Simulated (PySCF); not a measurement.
One ligand changed at a time: Pt(CO)3L. All species are isolated molecules in the gas phase. One relaxed conformer stands for each flexible species; it need not be the lowest. Multiplicities are imposed; where one is given, others were not computed. Strings in code marks are SMILES.

All values below come from PBE-D3(BJ)/def2-TZVP // TPSS-D3(BJ)/def2-SVP run with PySCF 2.14.0. All candidates: neutral, multiplicity 1. 

```yaml
HOMO: -6.56 eV
HOMO–LUMO gap: 2.96 eV
LUMO: -3.60 eV
```

Name which member has these values.
A) [Pt(CO)3(H2O)]
B) [Pt(CO)4]
C) `S`
D) [Pt(CO)3(S(CH3)2)]

A, [Pt(CO)3(H2O)]. The others give [Pt(CO)4]: -6.70 eV, 4.43 eV, -2.27 eV; `S`: -6.18 eV, 5.67 eV, -0.51 eV; [Pt(CO)3(S(CH3)2)]: -5.46 eV, 2.85 eV, -2.61 eV
